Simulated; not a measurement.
in.yaml

```yaml
crystal:
  periodic: [false, false, false]
  atoms:
    - {symbol: Ge, position_ang: [-0.009274, -0.022851, 0.933670]}
    - {symbol: S, position_ang: [-0.010108, 0.974897, -1.187943]}
    - {symbol: Si, position_ang: [0.037856, -1.097145, -1.123676]}
    - {symbol: H, position_ang: [-0.064920, 1.204100, 1.814207]}
basis:
  gaussian: {orbitals: cc-pVDZ}
magnetization: {spin_polarized: false, initial_magnetization: 1}
correlation: {active_space: {window: {electrons: 7, orbitals: 2}}}
```

```sh
$ dft run in.yaml --threads 1 --pin off --events-out ev --progress --plain --max-ram 2393MiB
```

Q: What does the program do with this input?

A: Stopped by an error. The input was made wrong on purpose (impossible active window), so the run isn't a sound calculation of what was asked.
```
748 factors; integrals over basis functions are off by at most 1.1e-3 eV
mean field evaluation 1: about -75165.9677 eV, gradient 1.5e1 eV
mean field evaluation 2: about -75165.9747 eV, gradient 1.5e1 eV
mean field evaluation 4: about -75167.0276 eV, gradient 2.2e0 eV
mean field evaluation 8: about -75167.1154 eV, gradient 1.6e-1 eV
mean field evaluation 16: about -75166.1449 eV, gradient 4.9e0 eV
mean field evaluation 32: about -75166.6913 eV, gradient 3.2e0 eV
mean field -75167.11675778 eV, -2762.3405907469 hartree, gradient 2.0e-6 eV, S^2 0.750000; 5 other end points of the search recorded, 0 dependent functions left out
reference -75167.11675778 eV, -2762.3405907469 hartree; 32, 31 occupied and 36, 37 virtual orbitals, 748 factors
Error: 7 electrons in 2 orbitals form no window around the highest filled level of the reference
```

The run behind this (4 atoms in its input) lasted 1.4 s of wall time on one thread of AMD EPYC 9B45. The host was shared, so the time is rough. The program was a development build.
